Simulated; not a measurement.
# C4H6O (Cyclobutanone) at B3LYP/def2-SVP

What is the energy change on altering one bond length of C4H6O (Cyclobutanone) at B3LYP/def2-SVP? 

The results are computed with an electronic-structure code.

53 further runs of the same task are left out: 53 set aside as unsound or not needed. Runs told in other sessions of the task aren't counted.

## Step 1: The system as given

C4H6O has 11 atoms, charge 0, and is taken as a singlet. SMILES: `O=C1CCC1`. The shape is that of a PBE0-D4/def2-TZVP optimisation.

Bond lengths: O1–C2 1.193 Å, C2–C3 1.525 Å, C3–C4 1.548 Å, C2–C5 1.525 Å, C4–C5 1.548 Å, C3–H6 1.092 Å, C3–H7 1.092 Å, C4–H8 1.089 Å, C4–H9 1.089 Å, C5–H10 1.092 Å, C5–H11 1.092 Å. Some angles: O1–C2–C3 133.7°, O1–C2–C5 133.7°, C3–C2–C5 92.5°, C2–C3–C4 88.3°, C3–C4–C5 90.8°, C2–C5–C4 88.3°, C2–C3–H6 113.5°, C2–C3–H7 113.4°, C4–C3–H6 116.2°, C4–C3–H7 116.2°.

## Step 2: A single-point energy at B3LYP/def2-SVP

The input, in.yaml:

```yaml
basis:
  gaussian: {orbitals: def2-SVP}
crystal:
  periodic: [false, false, false]
  atoms:
    - {symbol: O, position_ang: [-1.126370, 1.741670, -1.093030]}
    - {symbol: C, position_ang: [-0.553260, 0.855870, -0.537160]}
    - {symbol: C, position_ang: [0.070030, 0.708410, 0.847190]}
    - {symbol: C, position_ang: [0.474970, -0.735180, 0.461440]}
    - {symbol: C, position_ang: [-0.163630, -0.563250, -0.938330]}
    - {symbol: H, position_ang: [-0.651360, 0.806310, 1.661710]}
    - {symbol: H, position_ang: [0.889750, 1.406740, 1.031170]}
    - {symbol: H, position_ang: [1.550220, -0.907740, 0.443640]}
    - {symbol: H, position_ang: [0.009740, -1.507550, 1.072400]}
    - {symbol: H, position_ang: [0.520610, -0.601920, -1.789070]}
    - {symbol: H, position_ang: [-1.020700, -1.203350, -1.159980]}
magnetization: {spin_polarized: false, initial_magnetization: 0}
hamiltonian: {xc: {name: B3LYP}}
accuracy: high
output: {orbitals: {seedname: orbitals}}
```

Launch:

```
$ dft run in.yaml --threads 1 --pin off --max-ram 3480MiB --events-out events.jsonl --progress --plain --runs-dir runs
```

The program printed:

```text
Warning: RAYON_NUM_THREADS=1 ignored (pool sized by the plan → 1); use --threads N
Functional definition: B3LYP
  name "B3LYP"
  parameter a0 = 0.2
  parameter ax = 0.72
  parameter ac = 0.81
  exchange = (1 - a0 - ax)*slater_x + ax*b88_x + a0*exact_x
  correlation = (1 - ac)*vwn_rpa_c + ac*lyp_c
2457 factors; integrals over basis functions are off by at most 3.4e-9 eV
mean field evaluation 1: about -6279.7707 eV, gradient 5.7e1 eV
mean field evaluation 2: about -6275.7507 eV, gradient 7.3e1 eV
mean field evaluation 4: about -6287.1584 eV, gradient 4.2e0 eV
mean field evaluation 8: about -6287.4264 eV, gradient 3.6e-1 eV
mean field evaluation 16: about -6287.4267 eV, gradient 5.7e-6 eV
mean field -6287.42673355 eV, -231.0586706871 hartree, gradient 4.4e-8 eV, S^2 0.000000; 0 other end points of the search recorded, 0 dependent functions left out
reference -6287.42677227 eV, -231.0586721102 hartree; 19, 19 occupied and 81, 81 virtual orbitals, 2457 factors
Total energy: -6287.42677227 eV, -231.0586721102 hartree
```

Wall time 14 s (1 thread of Arm Neoverse V1, shared host); peak memory 0.36 GiB.

## Step 3: The distorted shape at the same level

The input, input.yaml:

```yaml
crystal:
  periodic: [false, false, false]
  atoms:
    - {symbol: O, position_ang: [-0.568115, 2.668479, -1.826155]}
    - {symbol: C, position_ang: [0.004995, 1.782679, -1.270285]}
    - {symbol: C, position_ang: [0.628285, 1.635219, 0.114065]}
    - {symbol: C, position_ang: [1.033225, 0.191629, -0.271685]}
    - {symbol: C, position_ang: [0.394625, 0.363559, -1.671455]}
    - {symbol: H, position_ang: [-0.093105, 1.733119, 0.928585]}
    - {symbol: H, position_ang: [1.448005, 2.333549, 0.298045]}
    - {symbol: H, position_ang: [2.108475, 0.019069, -0.289485]}
    - {symbol: H, position_ang: [0.009740, -1.507550, 1.072400]}
    - {symbol: H, position_ang: [1.078865, 0.324889, -2.522195]}
    - {symbol: H, position_ang: [-0.462445, -0.276541, -1.893105]}
basis:
  gaussian: {orbitals: def2-SVP}
hamiltonian: {xc: {name: B3LYP}}
accuracy: high
output: {orbitals: {seedname: orbitals}}
```

Launch:

```
$ dft run input.yaml --threads 1 --pin off --max-ram 3480MiB --events-out events.jsonl --progress --plain --runs-dir runs
```

The program printed, shortened:

```text
Warning: RAYON_NUM_THREADS=1 ignored (pool sized by the plan → 1); use --threads N
[... 7 set-up lines as earlier in the session ...]
2443 factors; integrals over basis functions are off by at most 3.2e-9 eV
mean field evaluation 1: about -6270.5551 eV, gradient 6.4e1 eV
mean field evaluation 2: about -6255.9264 eV, gradient 9.3e1 eV
mean field evaluation 4: about -6282.1161 eV, gradient 1.1e1 eV
mean field evaluation 8: about -6282.7673 eV, gradient 1.4e0 eV
mean field evaluation 16: about -6282.7717 eV, gradient 3.8e-4 eV
mean field -6282.77172564 eV, -230.8876023017 hartree, gradient 1.9e-8 eV, S^2 0.000000; 0 other end points of the search recorded, 0 dependent functions left out
reference -6282.77176500 eV, -230.8876037481 hartree; 19, 19 occupied and 81, 81 virtual orbitals, 2443 factors
Total energy: -6282.77176500 eV, -230.8876037481 hartree
```

Wall time 14 s (1 thread of Arm Neoverse V1, shared host); peak memory 0.36 GiB.

## Step 4: What came out

Level: B3LYP/def2-SVP.

| quantity | value |
| --- | --- |
| first shape: total energy | -231.05867 Eh |
| first shape: HOMO energy | -6.75 eV |
| first shape: LUMO energy | -0.70 eV |
| first shape: HOMO–LUMO gap | 6.06 eV |
| distorted shape: total energy | -230.88760 Eh |
| distorted shape: HOMO energy | -6.98 eV |
| distorted shape: LUMO energy | -3.33 eV |
| distorted shape: HOMO–LUMO gap | 3.65 eV |
| energy change with the C4–H9 bond stretched from 1.089 to 2.396 Å | 4.655 eV |

In words: One bond (distorted shape) is far stretched, which a spin-restricted single reference describes badly; a broken-symmetry solution may lie lower. With the C4–H9 bond stretched from 1.089 to 2.396 Å the energy rises by 4.66 eV (449 kJ/mol). The first shape isn't relaxed at this level, so the change isn't measured from a minimum. A restricted reference can't describe the breaking bond well at this length.
